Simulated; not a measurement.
Seven cases of atomisation energy of first-row species (electronic energies, kcal/mol); geometries: B3LYP-D3(BJ)/def2-TZVP. The cases were drawn at random from those of this class that have a high level and all functionals, leaving out states under which another spin lies or may lie. Left out are anions, K, Ca, elements past Kr, ionisation of Li, Na and Mg, pi-pi* triplets of linear molecules and other triplets made from a closed-shell parent. Runs that doubt their state, and full CI more than 15 mEh from coupled cluster, are set aside; a case stays where another high level and all functionals remain. AFQMC serves as high level only in triple zeta or larger, with a steady walk, a bar under 0.8 kcal/mol and agreement with other high levels or trials where they ran; where none ran, an unstable determinant or (outside 3d species) a high T1 diagnostic also bars it, so strongly correlated cases are thinned. No case was kept or dropped by the size of a functional's miss. High levels with a bar over 0.5 kcal/mol are left out too, and the seventh case lies inside the range of the six. Affinities count positive where energy is released, gaps as the second state minus the first. r2SCAN is by the program in def2-TZVPD. High levels: P = CCSD(T)/CBS(cc-pVQZ,cc-pV5Z) + [CCSDT(Q) - CCSD(T)]/cc-pVDZ + core + X2C; Q = CCSD(T)/CBS(cc-pVQZ,cc-pV5Z) + [CCSDT(Q) - CCSD(T)]/cc-pVQZ + [CCSDTQ - CCSDT(Q)]/cc-pVDZ + core + X2C; R = CCSD(T)/CBS(cc-pVQZ,cc-pV5Z) + [CCSDT(Q) - CCSD(T)]/cc-pVTZ + [CCSDTQ - CCSDT(Q)]/cc-pVDZ + core + X2C; S = CCSD(T)/CBS(cc-pVQZ,cc-pV5Z) + [CCSDT(Q) - CCSD(T)]/cc-pVTZ + core + X2C; T = CCSD(T)/CBS(cc-pVTZ,cc-pVQZ) + [CCSDT(Q) - CCSD(T)]/cc-pVDZ + core + X2C. UHF or UKS for unpaired electrons; spin-orbit terms are left out. CBS(X,Y): correlation extrapolated as X^-3, Hartree-Fock from the larger set (Q,5: extrapolated as (X+1)exp(-9√X)). A bracket is a step between two methods taken in the basis named. The functionals are non-relativistic, so their misses hold any scalar relativity. '+ core + X2C': CCSD(T) terms for core correlation (cc-pwCVTZ) and scalar relativity (cc-pVTZ-DK). For partners of very few electrons the exact lower level stands in for a higher one. The restricted determinant of C3H3F (C=C=CF, singlet) is unstable towards broken spin symmetry in at least one set run. The UHF reference of CNO ([N]=C=O, doublet) is spin-contaminated (<S^2> up to 0.10 over the pure value in the sets run).

```
case                                           r2SCAN  level  high level
---------------------------------------------  ------  -----  ----------
C4H5N (SMILES c1cc[nH]c1)                      1075.9      T      1073.5
C2H6N (SMILES [CH2]NC, doublet)                 772.1      T       771.4
C2H4F2O (2,2-difluoroethanol, SMILES OCC(F)F)   832.9      T       834.9
CH4 (SMILES C)                                  418.3      Q       420.2
CH4N (SMILES [NH]C, doublet)                    476.2      S       474.4
NCO (SMILES [N]=C=O, doublet)                   324.8      R       317.4
C3H3F (SMILES C=C=CF)                           710.7      P    withheld
```

Q: Fit a straight line from r2SCAN to the high level over the first six rows by least squares, predict the seventh, and compare with the calculation.

A: Means: r2SCAN 650.03, high level 648.63. Sxx = 419398, Sxy = 420936, slope 1.0037, intercept -3.81 kcal/mol; residual standard deviation 3.7 kcal/mol. Seventh row: 1.0037·(710.7) -3.81 = 709.5 kcal/mol. The calculation gave 707.3 kcal/mol: the line differs from it by +2.2, r2SCAN itself by +3.4.
